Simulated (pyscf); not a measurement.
`[NH2][SiH]([NH2])[Cl]` + `[NH]` [triplet] → `[NH2][Si]([NH2])[Cl]` [doublet] + `[NH2]` [doublet] (hydrogen abstraction; triplet surface; H–Si broken, H–N formed). Optimised with ωB97X-D3(BJ)/def2-SVP in PySCF. Energies in kJ/mol from the separated reactants.

| level | barrier | reaction energy |
|---|---|---|
| ωB97X-D3(BJ)/def2-TZVP | 38.7 | -0.6 |
| PBE/def2-TZVP | -4.4 | -33.9 |
| r²SCAN/def2-TZVP | … | -20.4 |
| B3LYP-D3(BJ)/def2-TZVP | 23.1 | -11.6 |
| PBE0-D3(BJ)/def2-TZVP | 20.7 | -14.3 |
| M06-2X/def2-TZVP | … | … |

Q: Fill in the missing entries.

A: 
- r²SCAN/def2-TZVP, barrier: 13.8
- M06-2X/def2-TZVP, barrier: 41.0
- M06-2X/def2-TZVP, reaction energy: -3.9

On the product side the descent ends in a complex (not fully relaxed), 20.0 kJ/mol under the separated species and 59.2 kJ/mol under the saddle at ωB97X-D3(BJ)/def2-TZVP. At PBE the saddle lies under the separated reactants, which points to a path from their complex (located at ωB97X-D3(BJ) alone). H₂N–Si•(NH₂)–Cl + NH₂• also meet on a surface of lower spin, which isn't treated here. This is the saddle that the search found; another between the same sides may lie lower. The angle at the transferred H is 164°.
